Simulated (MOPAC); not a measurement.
**AM1 run of C5H6 (SMILES C=C1C=C1C)**

Aim: the vertical ionisation energy of C5H6 at AM1, from 2 runs. 

Program for the calculation: MOPAC 23.2.5.

20 further runs of the same task are left out: 1 that didn't finish, 19 set aside as unsound or not needed.

### Step 1. The system as given

The species is C5H6 (11 atoms), meant as a singlet with charge 0. SMILES: `C=C1C=C1C`. The shape was relaxed beforehand at AM1.

Bond lengths: C1–C2 1.313 Å, C2–C3 1.442 Å, C2–C4 1.447 Å, C3–C4 1.337 Å, C4–C5 1.440 Å, C1–H6 1.097 Å, C1–H7 1.096 Å, C3–H8 1.071 Å, C5–H9 1.121 Å, C5–H10 1.119 Å, C5–H11 1.121 Å. Some angles: C1–C2–C3 152.6°, C1–C2–C4 152.2°, C3–C2–C4 55.1°, C2–C3–C4 62.6°, C2–C4–C3 62.2°, C2–C4–C5 146.4°, C3–C4–C5 151.3°, C2–C1–H6 122.0°, C2–C1–H7 122.1°, C2–C3–H8 146.4°.

### Step 2. The harmonic vibrations at AM1

Input file c5h6.mop:

```
AM1 FORCE THERMO THREADS=1 AUX(PRECISION=6)
C5H6

C -1.504730 1 0.828611 1 1.240869 1
C -0.593532 1 0.017540 1 0.756560 1
C 0.182565 1 -1.197072 1 0.780935 1
C 0.409418 1 -0.342792 1 -0.222168 1
C 1.102895 1 0.037718 1 -1.424890 1
H -2.066669 1 0.593813 1 2.152819 1
H -1.751734 1 1.781955 1 0.758853 1
H 0.384618 1 -2.116563 1 1.290583 1
H 1.643434 1 1.007745 1 -1.270400 1
H 1.847803 1 -0.741888 1 -1.724989 1
H 0.373965 1 0.177487 1 -2.265121 1
```

Run with:

```sh
$ mopac c5h6.mop
```

c5h6.out:

```text
MOPAC v23.2.5
AM1 CALCULATION RESULTS
[...]
           Empirical Formula: C5 H6  =    11 atoms
      MOLECULAR POINT GROUP   :   Cs
[...]
 DIPOLE           X         Y         Z       TOTAL
 POINT-CHG.     1.250    -0.555     0.002     1.368
 HYBRID         0.132     0.102     0.000     0.167
 SUM            1.382    -0.452     0.002     1.454
          GRADIENT NORM =   0.11470
[...]
          ZERO POINT ENERGY      57.318 KCAL/MOL
[...]
 FREQUENCY            67.98         C  5 -- H 11         +32.6% (848.3%)      0.2%
[...]
 FREQUENCY           224.62         C  4 -- C  5         +14.2% (269.0%)      0.0%
[...]
 FREQUENCY          3135.92         C  5 -- H 10         +39.7% ( 60.7%)     97.3%
[...]
 FREQUENCY          3182.00         C  1 -- H  6         +50.9% ( 73.3%)     98.1%
[...]
 FREQUENCY          3221.57         C  1 -- H  7         +51.0% ( 70.7%)     96.1%
[...]
 FREQUENCY          3375.82         C  3 -- H  8         +94.8% ( 99.8%)    100.0%
[...]
   TEMP. (K)   PARTITION FUNCTION   H.O.F.    ENTHALPY  HEAT CAPACITY ENTROPY
                                   KCAL/MOL   CAL/MOLE    CAL/K/MOL  CAL/K/MOL
 298.00  VIB.     0.9981D+01                  1728.0990    12.8657    10.3709
         ROT.     0.7311D+05                   888.2803     2.9808    25.2369
         INT.     0.7297D+06                  2616.3793    15.8465    35.6078
         TRA.     0.5196D+27                  1480.4672     4.9680    38.4818
         TOT.                       89.811    4096.8465    20.8145    74.0897
 200.00  VIB.     0.3965D+01                   717.3699     7.8577     6.3244
         ROT.     0.4020D+05                   596.1613     2.9808    24.0482
[...]
           FORCE CONSTANT IN CARTESIAN COORDINATES (Millidynes/A)
    ATOM   CHEMICAL       X               Y               Z
   NUMBER   SYMBOL  FORCE CONSTANT  FORCE CONSTANT  FORCE CONSTANT
      1       C       15.363299        8.595913        1.791976
      2       C       22.559392        4.365833        1.215359
      3       C        7.703230       17.367555        1.455102
      4       C        8.140304       18.654609        1.949396
      5       C        8.430675        9.381166        7.585257
      6       H        2.207973        4.226900        0.319800
      7       H        2.216346        4.224091        0.320696
      8       H        1.857057        4.891302        0.340403
      9       H        0.945153        2.024865        3.629030
     10       H        5.223531        0.820257        0.636637
[...]
 * JOB ENDED NORMALLY *
[...]
```

It took 0.3 s on 1 thread of Intel Xeon Platinum 8259CL at 2.50GHz (Skylake/Cascade Lake), shared host.

### Step 3. The doublet cation: a single-point energy at AM1

Input file job.mop:

```
AM1 DISP UHF CHARGE=1 1SCF THREADS=1 AUX(PRECISION=6)
C5H6, AM1

C     -1.504730 1     0.828611 1     1.240869 1
C     -0.593532 1     0.017540 1     0.756560 1
C      0.182565 1    -1.197072 1     0.780935 1
C      0.409418 1    -0.342792 1    -0.222168 1
C      1.102895 1     0.037718 1    -1.424890 1
H     -2.066669 1     0.593813 1     2.152819 1
H     -1.751734 1     1.781955 1     0.758853 1
H      0.384618 1    -2.116563 1     1.290583 1
H      1.643434 1     1.007745 1    -1.270400 1
H      1.847803 1    -0.741888 1    -1.724989 1
H      0.373965 1     0.177487 1    -2.265121 1
```

Run with:

```sh
$ mopac job.mop
```

job.out:

```text
MOPAC v23.2.5
AM1 CALCULATION RESULTS
[...]
           Empirical Formula: C5 H6  =    11 atoms
      MOLECULAR POINT GROUP   :   Cs
[...]
     SCF FIELD WAS ACHIEVED
[...]
                              SUM =        278.76442 KCAL/MOL = FINAL HEAT OF FORMATION
          TOTAL ENERGY            =       -710.97776 EV
          ELECTRONIC ENERGY       =      -2474.61791 EV
          CORE-CORE REPULSION     =       1763.64015 EV
          COSMO AREA              =        119.10 SQUARE ANGSTROMS
          COSMO VOLUME            =        102.16 CUBIC ANGSTROMS
          IONIZATION POTENTIAL    =         15.514481 EV
          ALPHA SOMO LUMO (EV)    =        -15.514 -5.892
          BETA  SOMO LUMO (EV)    =        -16.954 -7.789
          NO. OF ALPHA ELECTRONS  =         13
          NO. OF BETA  ELECTRONS  =         12
          MOLECULAR WEIGHT        =         66.1024         POINT GROUP:  Cs
[...]
                             CARTESIAN COORDINATES
   1    C       -1.504730000     0.828611000     1.240869000
   2    C       -0.593532000     0.017540000     0.756560000
   3    C        0.182565000    -1.197072000     0.780935000
   4    C        0.409418000    -0.342792000    -0.222168000
   5    C        1.102895000     0.037718000    -1.424890000
   6    H       -2.066669000     0.593813000     2.152819000
   7    H       -1.751734000     1.781955000     0.758853000
   8    H        0.384618000    -2.116563000     1.290583000
   9    H        1.643434000     1.007745000    -1.270400000
  10    H        1.847803000    -0.741888000    -1.724989000
  11    H        0.373965000     0.177487000    -2.265121000
           Empirical Formula: C5 H6  =    11 atoms
[...]
              NET ATOMIC CHARGES AND DIPOLE CONTRIBUTIONS
  ATOM NO.   TYPE          CHARGE      No. of ELECS.   s-Pop       p-Pop
    1          C           0.012576        3.9874     1.25149     2.73593
    2          C          -0.063152        4.0632     1.20882     2.85434
    3          C           0.040105        3.9599     1.27555     2.68434
    4          C           0.116726        3.8833     1.24437     2.63891
    5          C          -0.221362        4.2214     1.21237     3.00899
    6          H           0.187751        0.8122     0.81225
    7          H           0.184930        0.8151     0.81507
    8          H           0.250867        0.7491     0.74913
    9          H           0.168891        0.8311     0.83111
   10          H           0.153812        0.8462     0.84619
   11          H           0.168856        0.8311     0.83114
 DIPOLE           X         Y         Z       TOTAL
 POINT-CHG.    -0.453     0.084     0.505     0.684
 HYBRID        -0.026    -0.125     0.139     0.189
 SUM           -0.479    -0.041     0.644     0.804
[...]
                    (S**2)  =    0.784756
[...]
 * JOB ENDED NORMALLY *
[...]
```

It took 0.06 s on 1 thread of Intel Xeon Platinum 8259CL at 2.50GHz (Skylake/Cascade Lake), shared host.

### Step 4. What came out

Level: AM1.

```
                                          quantity           value
                     run 2, AM1: heat of formation   89.8 kcal/mol
            run 2, AM1: lowest harmonic wavenumber         68 cm⁻¹
           run 2, AM1: highest harmonic wavenumber       3376 cm⁻¹
                     run 2, AM1: zero-point energy    239.8 kJ/mol
                      doublet cation: total energy    -26.12795 Eh
        doublet cation: HOMO energy (over α and β)       -15.51 eV
        doublet cation: LUMO energy (over α and β)        -7.79 eV
                 doublet cation: heat of formation  278.8 kcal/mol
                              doublet cation: ⟨S²⟩           0.785
vertical ionisation energy (to the doublet cation)        8.194 eV
```

**Reading.** The vertical ionisation energy comes to 8.19 eV (791 kJ/mol). All 27 modes (run 2, AM1) are real, so the shape is a minimum at this level.
